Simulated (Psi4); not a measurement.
# BH3SO (SMILES OBS) at TPSS/def2-QZVPP (density fitting, sweep point 12)

Aim: the vertical ionisation energy of BH3SO at TPSS/def2-QZVPP (density fitting, sweep point 12), from 2 runs. Input form: a Python script.

The calculation is run with Psi4 1.11.

## (1) The system as given

BH3SO: 6 atoms, total charge 0, spin state singlet. As SMILES, `OBS`. Geometry: relaxed at PBE0-D4/def2-TZVP. This is one conformer, not always the lowest.

Bond lengths: O1–B2 1.351 Å, B2–S3 1.813 Å, O1–H4 0.961 Å, B2–H5 1.193 Å, S3–H6 1.340 Å. Angles: O1–B2–S3 121.4°, O1–B2–H5 118.0°, S3–B2–H5 120.6°, B2–O1–H4 115.3°, B2–S3–H6 96.0°.

## (2) A single-point energy at TPSS/def2-QZVPP (density fitting, sweep point 12)

Contents of calc.py:

```python
import psi4

psi4.set_memory('1600 MB')
psi4.set_num_threads(1)
psi4.core.set_output_file('run.log', False)

mol = psi4.geometry("""
0 1
O     -2.08701353    -0.17083124    -1.89312763
B      0.10317905     0.32068652    -0.67671093
S      0.63664873    -0.74171750     2.53620143
H     -3.31287887    -1.10945821    -0.93617032
H      1.68998207     1.48078939    -1.77993304
H      2.97008255     0.22034207     2.74974048
units bohr
symmetry c1
""")

options = {'basis': 'def2-QZVPP', 'puream': True, 'scf_type': 'df', 'dft_radial_points': 99, 'dft_spherical_points': 590}
psi4.set_options(options)

e_tot = psi4.energy("tpss")
print(f'total energy {e_tot:.8f} hartree = {e_tot * 27.211386:.5f} eV')
for k, v in sorted(psi4.core.scalar_variables().items()):
    print(f'{k:45s} {v:18.10f}')
```

On the command line:

```
$ python calc.py
```

run.log:

```text
[...]
  Running in c1 symmetry.
[...]
  Nuclear repulsion =   88.768868558049263
[...]
  Multiplicity = 1
[...]
  Nalpha       = 16
  Nbeta        = 16
[...]
    Number of basis functions: 274
[...]
   @DF-RKS iter   1:  -499.94288346226182   -1.79585e-01   3.34828e-03 DIIS/ADIIS
[...]
   @DF-RKS iter   9:  -500.25742129416847   -6.24772e-07   5.26350e-07 DIIS
[...]
    Orbital Energies [Eh]
    ---------------------
    Doubly Occupied:
       1A    -88.352905     2A    -18.915997     3A     -7.742804
       4A     -6.632108     5A     -5.722324     6A     -5.717670
       7A     -5.715359     8A     -0.980257     9A     -0.691650
      10A     -0.534566    11A     -0.428551    12A     -0.385708
      13A     -0.344081    14A     -0.342790    15A     -0.282548
      16A     -0.249139
[...]
  @DF-RKS Final Energy:  -500.25742129416847
   => Energetics <=
    Nuclear Repulsion Energy =             88.7688685580492631
    One-Electron Energy =                -865.0009583605113903
    Two-Electron Energy =                 315.5213972328232330
    DFT Exchange-Correlation Energy =     -39.5467287245295438
    Empirical Dispersion Energy =           0.0000000000000000
    VV10 Nonlocal Energy =                  0.0000000000000000
    Total Energy =                       -500.2574212941684664
[...]
 Multipole Moments:
 ------------------------------------------------------------------------------------
     Multipole            Electronic (a.u.)      Nuclear  (a.u.)        Total (a.u.)
 ------------------------------------------------------------------------------------
 L = 1.  Multiply by 2.5417464519 to convert [e a0] to [Debye]
 Dipole X            :         -0.8607086            0.7897433           -0.0709653
 Dipole Y            :         -0.6062437            0.4809352           -0.1253085
 Dipole Z            :          0.5417921           -0.3111451            0.2306470
 Magnitude           :                                                    0.2719124
[...]
```

Standard output:

```text
total energy -500.25742129 hartree = -13612.69779 eV
CURRENT ENERGY                                   -500.2574212942
CURRENT REFERENCE ENERGY                         -500.2574212942
DD SOLVATION ENERGY                                 0.0000000000
DFT FUNCTIONAL TOTAL ENERGY                      -500.2574212942
DFT TOTAL ENERGY                                 -500.2574212942
DFT VV10 ENERGY                                     0.0000000000
DFT XC ENERGY                                     -39.5467287245
GRID ELECTRONS ALPHA                               16.0000001336
GRID ELECTRONS BETA                                16.0000001336
GRID ELECTRONS TOTAL                               32.0000002672
NUCLEAR REPULSION ENERGY                           88.7688685580
ONE-ELECTRON ENERGY                              -865.0009583605
PCM POLARIZATION ENERGY                             0.0000000000
PE ENERGY                                           0.0000000000
SCF ITERATION ENERGY                             -500.2574212942
SCF ITERATIONS                                      9.0000000000
SCF TOTAL ENERGY                                 -500.2574212942
TWO-ELECTRON ENERGY                               315.5213972328
XC GRID RADIAL POINTS                              99.0000000000
XC GRID SPHERICAL POINTS                          590.0000000000
XC GRID TOTAL POINTS                           336961.0000000000
```

Wall time 59 s (1 thread of Intel Xeon 6975P-C (Granite Rapids), shared host); peak memory 1.3 GiB.

## (3) The doublet cation at the same level

Contents of job.py:

```python
import psi4

psi4.set_memory('1600 MB')
psi4.set_num_threads(1)
psi4.core.set_output_file('psi4.out', False)

geom = psi4.geometry("""
1 2
O     -2.08701353    -0.17083124    -1.89312763
B      0.10317905     0.32068652    -0.67671093
S      0.63664873    -0.74171750     2.53620143
H     -3.31287887    -1.10945821    -0.93617032
H      1.68998207     1.48078939    -1.77993304
H      2.97008255     0.22034207     2.74974048
units bohr
symmetry c1
""")

options = {'basis': 'def2-QZVPP', 'reference': 'uks', 'puream': True, 'scf_type': 'df', 'dft_radial_points': 99, 'dft_spherical_points': 590, 'maxiter': 150}
psi4.set_options(options)

e, wfn = psi4.energy('tpss', return_wfn=True)
print(f'tpss energy: {e:.10f} Eh')
```

On the command line:

```
$ python job.py
```

psi4.out:

```text
[...]
  Running in c1 symmetry.
[...]
  Nuclear repulsion =   88.768868558049263
[...]
  Multiplicity = 2
[...]
  Nalpha       = 16
  Nbeta        = 15
[...]
    Number of basis functions: 274
[...]
   @DF-UKS iter   1:  -499.61223071825407    1.51068e-01   3.06585e-03 ADIIS/DIIS
[...]
   @DF-UKS iter  10:  -499.88199934029512   -3.64805e-07   6.32373e-07 DIIS
[...]
   @S^2 Observed:                7.573459030E-01
[...]
    Orbital Energies [Eh]
    ---------------------
    Alpha Occupied:
       1A    -88.691368     2A    -19.172868     3A     -8.077341
       4A     -6.879444     5A     -6.061848     6A     -6.052915
       7A     -6.048169     8A     -1.227698     9A     -1.007301
      10A     -0.771077    11A     -0.705451    12A     -0.643516
      13A     -0.607158    14A     -0.595047    15A     -0.565056
      16A     -0.534225
    Alpha Virtual:
      17A     -0.281694    18A     -0.270502    19A     -0.188963
      20A     -0.177161    21A     -0.140845    22A     -0.120934
      23A     -0.102218    24A     -0.091223    25A     -0.080981
[...]
  @DF-UKS Final Energy:  -499.88199934029512
   => Energetics <=
    Nuclear Repulsion Energy =             88.7688685580492631
    One-Electron Energy =                -855.9416039640541385
    Two-Electron Energy =                 306.5363864405184131
    DFT Exchange-Correlation Energy =     -39.2456503748086263
    Empirical Dispersion Energy =           0.0000000000000000
    VV10 Nonlocal Energy =                  0.0000000000000000
    Total Energy =                       -499.8819993402951241
[...]
 Multipole Moments:
 ------------------------------------------------------------------------------------
     Multipole            Electronic (a.u.)      Nuclear  (a.u.)        Total (a.u.)
 ------------------------------------------------------------------------------------
 L = 1.  Multiply by 2.5417464519 to convert [e a0] to [Debye]
 Dipole X            :         -0.4245118            0.7897433            0.3652315
 Dipole Y            :         -0.6450354            0.4809352           -0.1641002
 Dipole Z            :          1.1213446           -0.3111451            0.8101995
 Magnitude           :                                                    0.9037401
[...]
```

The script printed:

```text
tpss energy: -499.8819993403 Eh
```

It took 1.7 min on 1 thread of Intel Xeon 6975P-C (Granite Rapids), shared host; peak memory 1.3 GiB.

## (4) Summary of results

At TPSS/def2-QZVPP (density fitting, sweep point 12):

| quantity | value |
| --- | --- |
| singlet BH3SO: total energy | -500.25742 Eh |
| singlet BH3SO: dipole moment | 0.69 D |
| singlet BH3SO: HOMO energy | -6.78 eV |
| singlet BH3SO: LUMO energy | -0.91 eV |
| singlet BH3SO: HOMO–LUMO gap | 5.87 eV |
| doublet cation: total energy | -499.88200 Eh |
| doublet cation: HOMO energy (highest over α and β) | -14.43 eV |
| doublet cation: LUMO energy (lowest over α and β) | -13.60 eV |
| doublet cation: ⟨S²⟩ | 0.757 |
| vertical ionisation energy (to the doublet cation) | 10.216 eV |

Removing an electron at fixed nuclei costs 10.22 eV (236 kcal/mol). The negative HOMO energy of the first species, 6.78 eV, lies 3.44 eV below that difference.
